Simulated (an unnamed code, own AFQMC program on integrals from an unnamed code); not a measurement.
# Where AFQMC and coupled cluster stand for CH4AlFS, singlet

```yaml
atoms:
  - { symbol: C, position_ang: [-0.1457, 1.3582, -0.1836] }
  - { symbol: Al, position_ang: [0.3244, -0.4962, 0.1050] }
  - { symbol: F, position_ang: [1.9003, -0.9409, 0.4312] }
  - { symbol: S, position_ang: [-1.1144, -2.1322, 0.0294] }
  - { symbol: H, position_ang: [-1.2287, 1.4959, -0.3256] }
  - { symbol: H, position_ang: [0.1704, 1.9792, 0.6703] }
  - { symbol: H, position_ang: [0.3675, 1.7537, -1.0755] }
  - { symbol: H, position_ang: [-0.1816, -3.0748, 0.2931] }
```

Basis def2-TZVP. Noble-gas cores (and the filled d shells of Ga–Kr and In–Xe) are frozen. AFQMC by an in-house program on the Cholesky factors that the unnamed code writes for its CCSD(T) run. The CISD trial takes its coefficients from CCSD amplitudes. Released means that phaseless walkers are propagated on without the constraint, phases kept. Uncertainties: one standard error, sampling alone.

Determinant: RHF, the one that the program's search chose, which needn't be the lowest solution. The geometry is a PBE0/def2-SVP stationary point of this or a neighbouring charge and spin state.

No full CI on the walks' own integrals is used here. The released AFQMC energy serves as the reference, which it does only where one determinant dominates, the energy is flat over the last release times and near the phaseless one (40 meV or 2 meV an electron, half that with transition metals). On small molecules, where full CI could be run and the noise was under 10 meV, such values lay within 10 meV of it in 19 cases of 20, a flattering rate, since the rule was set on those same cases; what remains of the bias isn't in the error bar.

Cautions: the released value is read at 0.90 1/Eh with a noise of 16 meV, more than in the cases checked (meV from the phaseless value at times in 1/Eh: -2 ± 12 at 0.21, 0 ± 13 at 0.42, -8 ± 15 at 0.63, 12 ± 16 at 0.90).

The T1 diagnostic is 0.0116, the weight of the determinant in the CISD state is 0.798 and the size of the correlated space is 24 electrons in 148 orbitals.

```tsv
level	correlation energy (eV)
MP2	-18.1693
CCSD	-19.2091
CCSD(T)	-19.8936
```

Estimate where phaseless AFQMC with the Hartree–Fock trial lies against CCSD(T) on the same integrals.

17.8 ± 3.8 kJ/mol below CCSD(T).

Reference: AFQMC with the constraint released, correlation energy -19.952 ± 0.016 eV.

```
        level  E − E(reference) (kJ/mol)  share of correlation (%)
      CCSD(T)                  5.6 ± 1.5                     99.71
  ph-AFQMC/HF                -12.2 ± 4.1                    100.63
ph-AFQMC/CISD                 -1.1 ± 1.8                    100.06
```

Released energies are given only where the last usable release times agree within the noise; a slower fall can still hide under it.

Wall-clock times with 8 atoms in the input: CCSD(T)/def2-TZVP in the unnamed code, 4.4 s on one NVIDIA H100 GPU, with one thread of AMD EPYC 7R13 (Zen 3). The hosts and some GPUs were shared, so the times are rough. The unnamed code was a development build.
